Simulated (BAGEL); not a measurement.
**CN (SMILES [C]#N): UHF/6-31G(d) (density fitting with qzvpp-jkfit, spherical functions)**

Aim: the vertical ionisation energy of CN at UHF/6-31G* (density fitting with qzvpp-jkfit, spherical functions), from 2 runs. 

The calculation is run with BAGEL 1.2.2.

**1. Starting point**

CN has 2 atoms, charge 0, and is taken as a doublet. As SMILES, `[C]#N`. The shape is that of a PBE0-D4/def2-TZVP optimisation.

Bond lengths: C1–N2 1.160 Å.

**2. The energy at UHF/6-31G(d) (density fitting with qzvpp-jkfit, spherical functions)**

calc.json reads:

```json
{ "bagel": [

{
  "title": "molecule",
  "basis": "6-31gs.json",
  "df_basis": "qzvpp-jkfit",
  "angstrom": true,
  "geometry": [
    { "atom": "C", "xyz": [       0.495600,      -0.160400,       0.255200 ] },
    { "atom": "N", "xyz": [      -0.495600,       0.160400,      -0.255200 ] }
  ]
},

{ "title": "uhf", "nopen": 1 },

{ "title": "print", "file": "orbitals.molden", "orbitals": true }

]}
```

The basis set 6-31G* is read from a file made from the Basis Set Exchange's data (not shown).

Run with:

```bash
$ BAGEL_NUM_THREADS=1 BAGEL calc.json > calc.out
```

The log of the run:

```text
* using 1 threads per process

  ===============================================================
  ===============================================================

  *** Geometry ***

  { "atom" : "C", "xyz" : [      0.936548,     -0.303112,      0.482258 ] },
  { "atom" : "N", "xyz" : [     -0.936548,      0.303112,     -0.482258 ] },

  Number of auxiliary basis functions:      152

  Since a DF basis is specified, we compute 2- and 3-index integrals:
    o Being stored without compression. Storage requirement is 0.001 GB

  Number of basis functions:       28
  Number of electrons      :       13

    * METHOD: MOLECULE                             0.02

  *** Open-shell HF ***

  === Nuclear Repulsion ===
    19.1577415723

      * DIIS with orbital gradients will be used.

  === UHF iteration (6-31gs.json) ===
      0        -92.06241386          0.08668271           0.00
      1        -92.05013435          0.09981668           0.00
      2        -92.03744804          0.10741757           0.00
      3        -92.18300040          0.00600280           0.00
      4        -92.18584919          0.00510305           0.00
      5        -92.19005489          0.00399849           0.00
      6        -92.19615662          0.00260794           0.00
      7        -92.19747901          0.00300833           0.00
      8        -92.20033014          0.00100231           0.00
      9        -92.20087896          0.00073479           0.00
     10        -92.20245986          0.00043656           0.00
     11        -92.20217706          0.00053415           0.00
     12        -92.20425992          0.00039449           0.00
     13        -92.20394355          0.00025776           0.00
     14        -92.20409059          0.00022027           0.00
     15        -92.20428593          0.00002352           0.00
     16        -92.20428621          0.00000496           0.00
     17        -92.20428622          0.00000185           0.00
     18        -92.20428622          0.00000045           0.00
     19        -92.20428622          0.00000028           0.00
     20        -92.20428622          0.00000006           0.00
     21        -92.20428622          0.00000003           0.00
     22        -92.20428622          0.00000001           0.00
     23        -92.20428622          0.00000000           0.00
    * SCF iteration converged.

    * S^2 (UHF) is 1.1202

    * Permanent dipole moment:
           (   -0.733867,     0.237515,    -0.377891) a.u.

    * METHOD: UHF                                  0.08

    * METHOD: PRINT                                0.00

  ===============================================================
```

It took 0.22 s on 1 thread of Arm Neoverse V1, shared host.

**3. The singlet cation, same level**

job.json reads:

```json
{ "bagel": [

{
  "title": "molecule",
  "basis": "6-31gs.json",
  "df_basis": "qzvpp-jkfit",
  "angstrom": true,
  "geometry": [
    { "atom": "C", "xyz": [    0.495600,   -0.160400,    0.255200 ] },
    { "atom": "N", "xyz": [   -0.495600,    0.160400,   -0.255200 ] }
  ]
},
{ "title": "hf", "charge": 1 },
{ "title": "print", "file": "orbitals.molden", "orbitals": true }

]}
```

The basis set 6-31G* is read from a file made from the Basis Set Exchange's data (not shown).

Run with:

```bash
$ BAGEL_NUM_THREADS=1 BAGEL job.json > job.out
```

The log of the run:

```text
* using 1 threads per process

  ===============================================================
  ===============================================================

  *** Geometry ***

  { "atom" : "C", "xyz" : [      0.936548,     -0.303112,      0.482258 ] },
  { "atom" : "N", "xyz" : [     -0.936548,      0.303112,     -0.482258 ] },

  Number of auxiliary basis functions:      152

  Since a DF basis is specified, we compute 2- and 3-index integrals:
    o Being stored without compression. Storage requirement is 0.001 GB

  Number of basis functions:       28
  Number of electrons      :       13

    * METHOD: MOLECULE                             0.02

  *** RHF ***

  === Nuclear Repulsion ===
    19.1577415723

      * DIIS with orbital gradients will be used.

  === RHF iteration (6-31gs.json) ===
      0        -91.46347189          0.05223055           0.00
      1        -91.24633178          0.09294794           0.00
      2        -91.60948869          0.00275397           0.00
      3        -91.61034162          0.00148654           0.00
      4        -91.61089665          0.00130560           0.00
      5        -91.61162270          0.00050635           0.00
      6        -91.61175866          0.00011576           0.00
      7        -91.61176432          0.00002066           0.00
      8        -91.61176437          0.00000616           0.00
      9        -91.61176437          0.00000398           0.00
     10        -91.61176437          0.00000032           0.00
     11        -91.61176437          0.00000022           0.00
     12        -91.61176437          0.00000007           0.00
     13        -91.61176437          0.00000003           0.00
     14        -91.61176437          0.00000001           0.00
    * SCF iteration converged.

    * Permanent dipole moment:
           (   -0.973614,     0.315108,    -0.501344) a.u.

    * METHOD: HF                                   0.04

    * METHOD: PRINT                                0.00

  ===============================================================
```

Wall time 0.2 s (1 thread of Arm Neoverse V1, shared host).

**4. What came out**

Level: UHF/6-31G* (density fitting with qzvpp-jkfit, spherical functions).

```
                                          quantity         value
                          doublet CN: total energy  -92.20429 Eh
                         doublet CN: dipole moment        2.18 D
                                  doublet CN: ⟨S²⟩         1.120
                      singlet cation: total energy  -91.61176 Eh
                       singlet cation: HOMO energy     -24.99 eV
                       singlet cation: LUMO energy     -14.33 eV
                     singlet cation: HOMO–LUMO gap      10.66 eV
vertical ionisation energy (to the singlet cation)     16.123 eV
```

The vertical ionisation energy comes to 16.12 eV (1556 kJ/mol). Only the singlet of the ionised species was computed; a triplet could lie lower. ⟨S²⟩ (doublet CN) is 1.12 where a pure doublet has 0.75: the reference is spin-contaminated.
